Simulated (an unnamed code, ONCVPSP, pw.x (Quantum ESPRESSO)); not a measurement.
**Li: does the ONCV potential hold in the solid?**

* Element: lithium
* Generator: ONCVPSP 4.0.1.1 (patched build)
* Type: optimised norm-conserving Vanderbilt (ONCV)
* Functional: PBEsol
* Relativity: scalar-relativistic
* Frozen core: [He]
* Valence charge: 1
* Reference configuration: 2s1
* Partial waves: 2s: rc 3.30 bohr, ncon 3, nbas 7, qcut 2.3 1/bohr, local; p scattering state at 0.32 Ha: rc 3.40 bohr, ncon 5, nbas 8, qcut 2.6 1/bohr, 1 projector; d scattering state at 0.07 Ha: rc 3.55 bohr, ncon 3, nbas 7, qcut 2.6 1/bohr, 2 projectors, debl 3.7 Ha
* Local potential: the s channel
* Core correction: polynomial model core, fcfact 0.45

In the p channel the program set the typed energies aside and used 0.050 Ha.

Crystal test: diamond Li in pw.x 7.5, no spin, 8³ k-points, Fermi–Dirac smearing 0.01 Ry, cutoffs 50/200 Ry. The reference is all-electron LAPW (unnamed code) with the same functional, mesh and smearing; V0 and B0 come from Birch–Murnaghan fits to the pressures at five volumes. Errors are pseudo minus all-electron; Δ is the rms difference of the E(V) curves that follow from these fits, minima aligned, over ±6 % about the mean V0. Mesh and smearing are coarse, so the numbers serve the comparison and aren't converged zero-temperature values; the lattice is a test structure that the element need not adopt.

```
V (Å³/atom)  P all-electron (GPa)  P pseudo (GPa)
     24.641                  0.28           -0.06
     25.290                  0.13           -0.19
     25.938                 -0.02           -0.31
     26.586                 -0.14           -0.42
     27.235                 -0.26           -0.51
```

All-electron: a0 = 5.914 Å (V0 = 25.86 Å³/atom), B0 = 5.4 GPa.

Pseudopotential: mean pressure error (GPa): -0.29. The pressure does not cross zero within the volumes sampled, so no fit is given. The largest radius (3.55 bohr) exceeds half the bond length (2.42 bohr), so the spheres overlap, which is one possible source of error among others. This is a poor potential for the solid.

**Question.** At the middle volume, how do free energy and pressure move when the wave cutoff is lowered (ecutrho kept at four times it)?

**Answer.**

```csv
cutoff (Ry),shift of F (meV/atom),shift of P (GPa)
22,+1.3,+0.01
30,+0.3,-0.00
40,+0.1,+0.00
```

Input at the middle volume:

```
&control
  calculation='scf', prefix='x', pseudo_dir='./', outdir='./tmp', tstress=.true., disk_io='low'
/
&system
  ibrav=0, nat=2, ntyp=1, ecutwfc=50, ecutrho=200, nbnd=8,
  occupations='smearing', smearing='fd', degauss=0.01
/
&electrons
  conv_thr=1e-09, mixing_beta=0.4, electron_maxstep=70
/
ATOMIC_SPECIES
Li 1.0 Li.UPF
CELL_PARAMETERS angstrom
  0.00000000 2.96013939 2.96013939
  2.96013939 0.00000000 2.96013939
  2.96013939 2.96013939 0.00000000
ATOMIC_POSITIONS crystal
Li 0.0000 0.0000 0.0000
Li 0.2500 0.2500 0.2500
K_POINTS automatic
8 8 8 0 0 0
```

```bash
pw.x < Li.scf.in > Li.scf.out
```

Lines of the output:

```
Message from routine setup:
     using ibrav=0 with symmetry is DISCOURAGED, use correct ibrav instead
     lattice parameter (alat)  =       7.9109  a.u.
     unit-cell volume          =     350.0766 (a.u.)^3
     number of electrons       =         2.00
     number of Kohn-Sham states=            8
     kinetic-energy cutoff     =      50.0000  Ry
     charge density cutoff     =     200.0000  Ry
     scf convergence threshold =      1.0E-09
     Exchange-correlation= PBESOL
     number of k points=    29  Fermi-Dirac smearing, width (Ry)=  0.0100
     iteration #  1     ecut=    50.00 Ry     beta= 0.40
     total energy              =      -1.29952490 Ry
     estimated scf accuracy    <       0.00095596 Ry
     iteration #  2     ecut=    50.00 Ry     beta= 0.40
     total energy              =      -1.29941361 Ry
     estimated scf accuracy    <       0.00029693 Ry
     iteration #  3     ecut=    50.00 Ry     beta= 0.40
     total energy              =      -1.29942831 Ry
     estimated scf accuracy    <       0.00000076 Ry
     iteration #  4     ecut=    50.00 Ry     beta= 0.40
     c_bands:  1 eigenvalues not converged
     total energy              =      -1.29942930 Ry
     estimated scf accuracy    <       0.00000009 Ry
     iteration #  5     ecut=    50.00 Ry     beta= 0.40
     the Fermi energy is    -0.0095 ev
!    total energy              =      -1.29942930 Ry
     estimated scf accuracy    <          5.8E-10 Ry
     smearing contrib. (-TS)   =      -0.00362358 Ry
     The total energy is F=E-TS. E is the sum of the following terms:
     one-electron contribution =       0.69472569 Ry
     hartree contribution      =       0.00096197 Ry
     xc contribution           =      -1.02850806 Ry
     ewald contribution        =      -0.96298532 Ry
     convergence has been achieved in   5 iterations
          total   stress  (Ry/bohr**3)                   (kbar)     P=       -3.08
```

The run at the middle volume (29 k-points, 5 iterations) took about 10 s on one core of a shared host (Neoverse-N1, 64 threads, 124 GiB, load 60).
